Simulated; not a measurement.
Input file:

```yaml
crystal:
  periodic: [false, false, false]
  atoms:
    - {symbol: S, position_ang: [-0.003498, -0.000035, -0.064933]}
    - {symbol: H, position_ang: [1.274177, 0.013550, 0.752779]}
    - {symbol: H, position_ang: [-0.592046, 0.987420, 0.656480]}
    - {symbol: H, position_ang: [-0.570865, -0.999868, 0.656400]}
basis:
  gaussian: {orbitals: 6-31G}
total_charge: 1
correlation: {method: sc_nevpt2, electrons: valence, active_space: {window: {electrons: 2, orbitals: 2}, states: [{multiplicity: 1, weights: [1, 1]}], root: 5}}
scf: {lower_state_search: light}
```

```sh
$ dft run in.yaml --threads 1 --pin off --events-out ev --progress --plain --max-ram 2393MiB
```

Q: One thing in this input was set wrong on purpose, beside settings that are merely unusual. What is the gravest fault, and what does the program do?

A: Root beyond the states. How the run ends: refused.
```
Error: the active space averages no state 5, counted from zero
```

Cost: the calculation behind this (4 atoms in its input) lasted 0.07 s of wall time on one thread of AMD EPYC. The host was shared with other jobs. The program was a development build.
